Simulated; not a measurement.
Species: CH₄O, charge 0, singlet. CH4O (SMILES CO).
B3LYP-D3(BJ)/def2-TZVP minimum from the program:
```xyz
6

C     -0.0525     0.6636    -0.0008
O     -0.0399    -0.7570     0.0018
H     -1.0978     0.9691     0.0075
H      0.8740    -1.0577    -0.0054
H      0.4365     1.0833     0.8854
H      0.4213     1.0799    -0.8968
```
Charge 0, spin multiplicity 1.

Total energies in hartree. Open shells are spin-unrestricted; no spin-orbit coupling. Correlated methods leave the cores frozen. No relativity. Where a partner has so few electrons that a lower coupled-cluster level is exact, that level stands in.

| species | HF/cc-pVTZ | CCSD(T)/cc-pVTZ | HF/cc-pVQZ | CCSD(T)/cc-pVQZ | CCSDT(Q)/cc-pVTZ |
|---|---|---|---|---|---|
| 1: CH4O (methanol, SMILES CO) | -115.08908 | -115.55073 | -115.09858 | -115.58888 | -115.55160 |
| 2: C (triplet) | -37.69157 | -37.78076 | -37.69331 | -37.78654 | -37.78126 |
| 3: O (triplet) | -74.81176 | -74.97396 | -74.81729 | -74.99357 | -74.97430 |
| 4: H (doublet) | -0.49981 | -0.49981 | -0.49995 | -0.49995 | -0.49981 |

Q: Work out the enthalpy of formation at 298 K (by atomisation, with harmonic B3LYP-D3(BJ) thermal terms and the atoms' measured values of the G2/97 table; no spin-orbit terms) in kJ/mol: take Hartree-Fock from cc-pVQZ, extrapolate the CCSD(T) correlation energy as X^-3 (X = 3, 4), and add CCSDT(Q) - CCSD(T) in cc-pVTZ. The further terms named in the bracket sum to +0.74083 hartree. 1 hartree = 2625.5 kJ/mol.

A: 
Species 1: correlation (64·(-0.49030) - 27·(-0.46165))/37 = -0.51121; step -0.00087; E1 = -115.09858 + (-0.51121) + (-0.00087) = -115.61066
Species 2: correlation (64·(-0.09323) - 27·(-0.08919))/37 = -0.09618; step -0.00050; E2 = -37.69331 + (-0.09618) + (-0.00050) = -37.78999
Species 3: correlation (64·(-0.17628) - 27·(-0.16220))/37 = -0.18655; step -0.00034; E3 = -74.81729 + (-0.18655) + (-0.00034) = -75.00418
Species 4: correlation (64·(0.00000) - 27·(0.00000))/37 = 0.00000; step +0.00000; E4 = -0.49995 + (0.00000) + (+0.00000) = -0.49995
+1·E1 -1·E2 -1·E3 -4·E4 +0.74083 = -0.07586 hartree = -199.2 kJ/mol. Measured: -48.0 kcal/mol, -200.7 kJ/mol (Active Thermochemical Tables 1.112 (ions: stationary electron), as tabulated in the package chemicals); atomic spin-orbit terms, which the calculations lack, would raise the computed values. The composite differs from it by +1.5 kJ/mol; core, relativistic and spin-orbit terms are not in it.
